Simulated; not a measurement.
Results of r²SCAN (PAW) for PdS (P4₂/m, No. 84).

Numerical settings: plane-wave cutoff 560 eV, 10×10×8 k mesh (along the axes of the cell as run), Fermi–Dirac smearing 0.05 eV, scalar-relativistic PAW data made under PBE.

Energies at three volumes about the minimum:

| V (Å³/atom) | E − E_lowest (meV/atom) |
|---|---|
| 17.035 | 2.82 |
| 17.382 | 0.00 |
| 17.730 | 2.58 |

Question: Fit a parabola by hand: where is the minimum, and what is the bulk modulus?

Answer: Slopes: (0.00 − 2.82)/(17.382 − 17.035) = -8.127 and (2.58 − 0.00)/(17.730 − 17.382) = 7.414 meV/Å³. Curvature E″ = 2 × (7.414 − (-8.127))/(17.730 − 17.035) = 44.722 meV/Å⁶. From the middle of the first interval, the slope vanishes at V0 = 17.2085 − (-8.127)/44.722 = 17.390 Å³/atom. B = V0 E″ = 17.390 × 44.722 meV/Å³ × 0.1602 GPa per meV/Å³ = 125 GPa. The full Birch–Murnaghan fit to all volumes gives V0 = 17.383 Å³/atom and B0 = 124 GPa.

Shape and atoms are relaxed at each volume.

Note: the bulk modulus comes from volumes at which shape and atoms were relaxed.
